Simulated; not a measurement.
I need a polarisability from point charges of C2H4NO (charge -1), SMILES N=CC[O-]. Use the program through its Python package. Level of theory (for the species named): B3LYP, def2-SVP basis, multiplicity 1.

```
atom    x (Å)    y (Å)    z (Å)
   N   1.6593  -0.0341  -0.2510
   C   0.4724  -0.5648  -0.2409
   C  -0.7775   0.2101   0.1769
   O  -0.4143   1.4446   0.5011
   H   1.4197   0.9341   0.0793
   H   0.3395  -1.6159  -0.5426
   H  -1.4666   0.0595  -0.6689
   H  -1.2324  -0.4336   0.9461
```

`run_field.py`
```python
"""Dipole of C2H4NO(-) in the field of point charges."""

import dft as az
from ase import Atoms
import numpy as np

config = {
    "basis_set": "def2-SVP",
    "functional": "b3lyp",
    "net_charge": -1,
}

atoms = Atoms(["N", "C", "C", "O", "H", "H", "H", "H"], positions=[
    (1.6593, -0.0341, -0.251),
    (0.4724, -0.5648, -0.2409),
    (-0.7775, 0.2101, 0.1769),
    (-0.4143, 1.4446, 0.5011),
    (1.4197, 0.9341, 0.0793),
    (0.3395, -1.6159, -0.5426),
    (-1.4666, 0.0595, -0.6689),
    (-1.2324, -0.4336, 0.9461),
])
system = az.Crystal.molecule_from_ase(atoms)

job = (
    system.calculation()
    .basis(gaussian=config["basis_set"])
    .functional(config["functional"])
    .charge(config["net_charge"])
    .forces()
)
# charges +q and -q at -R and +R make a nearly even field 2 k q / R^2 at the centre
centre = np.mean([site.position_ang for site in system.cartesian_sites], axis=0)
field = 2 * 14.399645 * 2.0 / 40.0 ** 2


def dipole(axis, sign):
    arm = 40.0 * np.eye(3)[axis]
    pair = [{"charge": sign * 2.0, "position_ang": (centre - arm).tolist()}, {"charge": -sign * 2.0, "position_ang": (centre + arm).tolist()}]
    deck = job.input().set(az.key.basis.gaussian.point_charges, pair)
    return np.array(az.Session.from_dict(deck).plan().execute().report["charge_distribution"]["dipole_moment_e_ang"])


print(f"field {field:.4f} V/A")
alpha = np.array([(dipole(axis, 1) - dipole(axis, -1)) / (2 * field) * 14.399645 for axis in range(3)])
print("polarisability tensor (A^3)")
print(np.array2string(alpha, precision=3, suppress_small=True))
print(f"mean {np.trace(alpha) / 3:.3f} A^3 = {np.trace(alpha) / 3 / 0.14818471:.2f} bohr^3")
```

`python run_field.py` gives:
```text
field 0.0360 V/A
polarisability tensor (A^3)
[[ 6.766  0.873 -0.143]
 [ 0.87   5.979  0.503]
 [-0.144  0.497  4.092]]
mean 5.612 A^3 = 37.87 bohr^3
```

The geometry is a force-field or estimated start, not a minimum of this method, and the basis set is short of its limit. The field of two point charges is only nearly even. b3lyp holds the VWN-RPA fit, as in Gaussian; the form of ORCA and Turbomole is b3lyp5. Without diffuse functions polarisabilities are unreliable, as a rule too low, and they change with the bond lengths of this unrelaxed start. Anions want diffuse functions, which this basis lacks. Wall time of the script: 13 s on 1 thread of Arm Neoverse V1, on a shared host, peak memory 0.21 GiB.
